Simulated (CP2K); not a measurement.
# CH8Si2 (SMILES [SiH3]C[SiH3]) at PBE/TZV2P-MOLOPT-PBE-GTH (core potential)

Aim: the energy change on altering one bond length of CH8Si2 at PBE/TZV2P-MOLOPT-PBE-GTH (core potential), from 2 runs. 

The calculation is run with CP2K 2026.2.

## 1. The structure to begin with

The species is CH8Si2 (11 atoms), meant as a singlet with charge 0. As SMILES, `[SiH3]C[SiH3]`. Geometry: relaxed at PBE0-D4/def2-TZVP.

Bond lengths: Si1–C2 1.872 Å, C2–Si3 1.872 Å, Si1–H4 1.488 Å, Si1–H5 1.487 Å, Si1–H6 1.487 Å, C2–H7 1.095 Å, C2–H8 1.095 Å, Si3–H9 1.487 Å, Si3–H10 1.487 Å, Si3–H11 1.488 Å. Some angles: Si1–C2–Si3 114.4°, Si1–C2–H7 108.8°, Si1–C2–H8 108.8°, Si3–C2–H7 108.8°, Si3–C2–H8 108.8°, C2–Si1–H4 111.1°, C2–Si1–H5 110.2°, C2–Si1–H6 110.2°, C2–Si3–H9 110.2°, C2–Si3–H10 110.2°.

## 2. The energy at PBE/TZV2P-MOLOPT-PBE-GTH (core potential)

qs.inp reads:

```
&GLOBAL
   PROJECT qs
   RUN_TYPE ENERGY
   PRINT_LEVEL MEDIUM
&END GLOBAL

&FORCE_EVAL
   METHOD Quickstep
   &DFT
      BASIS_SET_FILE_NAME BASIS_MOLOPT_UZH
      POTENTIAL_FILE_NAME POTENTIAL_UZH
      &QS
         METHOD GPW
         EPS_DEFAULT 1.0E-10
      &END QS
      &MGRID
         CUTOFF 400
         REL_CUTOFF 50
         NGRIDS 4
      &END MGRID
      # cluster boundary conditions
      &POISSON
         PERIODIC NONE
         POISSON_SOLVER MULTIPOLE
      &END POISSON
      &SCF
         SCF_GUESS ATOMIC
         EPS_SCF 1.0E-06
         MAX_SCF 80
         ADDED_MOS 10
         &DIAGONALIZATION
            ALGORITHM STANDARD
         &END DIAGONALIZATION
         &MIXING
            METHOD BROYDEN_MIXING
            ALPHA 0.4
            NBUFFER 8
         &END MIXING
      &END SCF
      # functional
      &XC
         &XC_FUNCTIONAL PBE
         &END XC_FUNCTIONAL
      &END XC
      # extra output
      &PRINT
         &MOMENTS
            PERIODIC F
            REFERENCE COM
            MAX_MOMENT 1
         &END MOMENTS
         &MO ON
            ENERGIES T
            OCCUPATION_NUMBERS T
            NDIGITS 6
            &EACH
               QS_SCF 0
            &END EACH
            ADD_LAST NUMERIC
         &END MO
         &HIRSHFELD OFF
         &END HIRSHFELD
      &END PRINT
   &END DFT
   &SUBSYS
      &CELL
         ABC 11.7 11.1 10.4
         PERIODIC NONE
      &END CELL
      &COORD
         UNIT bohr
         Si    -2.1901548     1.9553374    -0.6513130
         C     -0.5411042    -1.1743514    -0.6908650
         Si     2.5231245    -1.2327439     1.0763691
         H     -4.6029949     1.8458845    -2.0909631
         H     -0.5546535     3.9285894    -1.8057467
         H     -2.7661622     2.7151774     1.9929430
         H     -1.8029877    -2.6033245     0.1147631
         H     -0.1879144    -1.7174398    -2.6565203
         H      2.0988243    -0.5751759     3.7761641
         H      4.3124684     0.6363086    -0.0219208
         H      3.7115355    -3.7782806     0.9570707
      &END COORD
      &TOPOLOGY
         &CENTER_COORDINATES
         &END CENTER_COORDINATES
      &END TOPOLOGY
      &KIND Si
         BASIS_SET TZV2P-MOLOPT-PBE-GTH-q4
         POTENTIAL GTH-PBE-q4
      &END KIND
      &KIND C
         BASIS_SET TZV2P-MOLOPT-PBE-GTH-q4
         POTENTIAL GTH-PBE-q4
      &END KIND
      &KIND H
         BASIS_SET TZV2P-MOLOPT-PBE-GTH-q1
         POTENTIAL GTH-PBE-q1
      &END KIND
   &END SUBSYS
&END FORCE_EVAL
```

Command:

```console
$ OMP_NUM_THREADS=1 cp2k.psmp -i qs.inp > qs.out 2>&1
```

Output:

```text
CP2K| version string:                                       CP2K version 2026.2
[...]
 GLOBAL| Method name                                                        CP2K
[...]
 GLOBAL| Run type                                                         ENERGY
[...]
 DFT| Spin restricted Kohn-Sham (RKS) calculation                            RKS
 DFT| Multiplicity                                                             1
[...]
 DFT| Charge                                                                   0
[...]
 FUNCTIONAL| PBE:
 QS| Method:                                                                 GPW
[...]
 QS| Density cutoff [a.u.]:                                                200.0
[...]
 QS| Relative density cutoff [a.u.]:                                        25.0
[...]
                             - Atoms:                                         11
[...]
                             - Spherical basis functions:                    199
[...]
 Number of electrons:                                                         20
[...]
     1 NoMix/Diag. 0.40E+00    3.8     0.77787164       -17.6194818936 -1.76E+01
[...]
    20 Broy./Diag. 0.40E+00    5.9     0.00000094       -18.2610042795 -1.82E-06
  *** SCF run converged in    20 steps ***
[...]
  Overlap energy of the core charge distribution:               0.00000061273362
  Self energy of the core charge distribution:                -45.09893636005977
  Core Hamiltonian energy:                                     12.49595053387770
  Hartree energy:                                              21.31436735253787
  Exchange-correlation energy:                                 -6.97238641860893
  Total energy:                                               -18.26100427951952
[...]
                     Mulliken Population Analysis
 #  Atom  Element  Kind  Atomic population                           Net charge
       1     Si       1          3.622754                              0.377246
       2     C        2          4.109298                             -0.109298
       3     Si       1          3.622740                              0.377260
       4     H        3          1.100745                             -0.100745
       5     H        3          1.100007                             -0.100007
       6     H        3          1.099846                             -0.099846
       7     H        3          1.022007                             -0.022007
       8     H        3          1.022205                             -0.022205
       9     H        3          1.099799                             -0.099799
      10     H        3          1.100015                             -0.100015
      11     H        3          1.100584                             -0.100584
 # Total charge                             20.000000                 -0.000000
[...]
  Dipole moment [Debye]
    X= -0.3358925E+00 Y= -0.7321566E+00 Z= -0.4254442E+00  Total=      0.9109774
 ENERGY| Total FORCE_EVAL ( QS ) energy [hartree]            -18.261004279519522
[...]
```

It took 2.1 min on 1 thread of Intel Xeon at 2.70GHz, shared host; peak memory 1.8 GiB.

## 3. The distorted shape at the same level

molecule.xyz reads:

```xyz
11

Si    -0.793215     0.552222    -2.023762
C      0.079425    -1.103938    -2.044692
Si     1.700945    -1.134838    -1.109512
H     -2.070035     0.494302    -2.785592
H      0.072255     1.596422    -2.634662
H     -1.463790     1.436810     1.054620
H     -0.588335    -1.860118    -1.618372
H      0.266325    -1.391328    -3.084872
H      1.476415    -0.786868     0.319158
H      2.647825    -0.145778    -1.690702
H      2.329825    -2.481878    -1.172642
```

mol.inp reads:

```
&GLOBAL
  PROJECT mol
  RUN_TYPE ENERGY
  PRINT_LEVEL MEDIUM
&END GLOBAL
&FORCE_EVAL
  METHOD Quickstep
  &DFT
    BASIS_SET_FILE_NAME BASIS_MOLOPT_UZH
    POTENTIAL_FILE_NAME POTENTIAL_UZH
    ! Quickstep
    &QS
      METHOD GPW
      EPS_DEFAULT 1.0E-10
    &END QS
    &MGRID
      CUTOFF 400
      REL_CUTOFF 50
      NGRIDS 4
    &END MGRID
    ! cluster boundary conditions
    &POISSON
      PERIODIC NONE
      POISSON_SOLVER MULTIPOLE
    &END POISSON
    ! SCF settings
    &SCF
      SCF_GUESS ATOMIC
      EPS_SCF 1.0E-06
      MAX_SCF 50
      &OT
        MINIMIZER DIIS
        PRECONDITIONER FULL_SINGLE_INVERSE
      &END OT
      &OUTER_SCF
        EPS_SCF 1.0E-06
        MAX_SCF 5
      &END OUTER_SCF
    &END SCF
    ! functional
    &XC
      &XC_FUNCTIONAL PBE
      &END XC_FUNCTIONAL
    &END XC
    &PRINT
      &MOMENTS
        PERIODIC F
        REFERENCE COM
        MAX_MOMENT 1
      &END MOMENTS
      &MO_CUBES
        NLUMO 1
        NHOMO -1
        WRITE_CUBE F
      &END MO_CUBES
      &HIRSHFELD OFF
      &END HIRSHFELD
    &END PRINT
  &END DFT
  ! atoms, cell and kinds
  &SUBSYS
    ! vacuum box
    &CELL
      ABC 11.7 11.1 11.1
      PERIODIC NONE
    &END CELL
    &TOPOLOGY
      COORD_FILE_NAME molecule.xyz
      COORD_FILE_FORMAT XYZ
      &CENTER_COORDINATES
      &END CENTER_COORDINATES
    &END TOPOLOGY
    &KIND Si
      BASIS_SET TZV2P-MOLOPT-PBE-GTH-q4
      POTENTIAL GTH-PBE-q4
    &END KIND
    &KIND C
      BASIS_SET TZV2P-MOLOPT-PBE-GTH-q4
      POTENTIAL GTH-PBE-q4
    &END KIND
    &KIND H
      BASIS_SET TZV2P-MOLOPT-PBE-GTH-q1
      POTENTIAL GTH-PBE-q1
    &END KIND
  &END SUBSYS
&END FORCE_EVAL
```

Command:

```console
$ OMP_NUM_THREADS=1 cp2k.psmp -i mol.inp -o mol.out
```

Output (excerpt; [...] marks lines left out):

```text
CP2K| version string:                                       CP2K version 2026.2
[...]
 GLOBAL| Method name                                                        CP2K
[...]
 GLOBAL| Run type                                                         ENERGY
[...]
 DFT| Spin restricted Kohn-Sham (RKS) calculation                            RKS
 DFT| Multiplicity                                                             1
[...]
 DFT| Charge                                                                   0
[...]
 FUNCTIONAL| PBE:
 QS| Method:                                                                 GPW
[...]
 QS| Density cutoff [a.u.]:                                                200.0
[...]
 QS| Relative density cutoff [a.u.]:                                        25.0
[...]
                             - Atoms:                                         11
[...]
                             - Spherical basis functions:                    199
[...]
 Number of electrons:                                                         20
[...]
     1 OT DIIS     0.80E-01    5.7     0.10354141       -15.8437112982 -1.58E+01
[...]
    34 OT DIIS     0.80E-01    7.2     0.00000092       -18.1097968208 -4.21E-10
  *** SCF run converged in    34 steps ***
[...]
  Overlap energy of the core charge distribution:               0.00000060400424
  Self energy of the core charge distribution:                -45.09893636005977
  Core Hamiltonian energy:                                     12.25983870076538
  Hartree energy:                                              21.54272835476613
  Exchange-correlation energy:                                 -6.81342812024032
  Total energy:                                               -18.10979682076434
[...]
                     Mulliken Population Analysis
 #  Atom  Element  Kind  Atomic population                           Net charge
       1     Si       1          3.707560                              0.292440
       2     C        2          4.102605                             -0.102605
       3     Si       1          3.613582                              0.386418
       4     H        3          1.072429                             -0.072429
[...]
  Dipole moment [Debye]
    X=  0.4311445E+00 Y= -0.1649187E+01 Z= -0.2553602E+01  Total=      3.0702745
[...]
 HOMO - LUMO gap [eV] :    1.422308
 ENERGY| Total FORCE_EVAL ( QS ) energy [hartree]            -18.109796820764341
[...]
```

Wall time 5.3 min (1 thread of Intel Xeon at 2.70GHz, shared host); peak memory 1.1 GiB.

## 4. Results

Level: PBE/TZV2P-MOLOPT-PBE-GTH (core potential).

| quantity | value |
| --- | --- |
| first shape: total energy | -18.26100 Eh |
| first shape: dipole moment | 0.91 D |
| first shape: HOMO energy | -7.54 eV |
| first shape: LUMO energy | -0.51 eV |
| first shape: HOMO–LUMO gap | 7.03 eV |
| distorted shape: total energy | -18.10980 Eh |
| distorted shape: dipole moment | 3.07 D |
| distorted shape: HOMO energy | -5.56 eV |
| distorted shape: LUMO energy | -4.14 eV |
| distorted shape: HOMO–LUMO gap | 1.42 eV |
| energy change with the Si1–H6 bond stretched from 1.487 to 3.272 Å | 4.115 eV |

In words: One bond (distorted shape) is far stretched, which a spin-restricted single reference describes badly; a broken-symmetry solution may lie lower. With the Si1–H6 bond stretched from 1.487 to 3.272 Å the energy rises by 4.11 eV (397 kJ/mol). The first shape isn't relaxed at this level, so the change isn't measured from a minimum. A restricted reference can't describe the breaking bond well at this length.
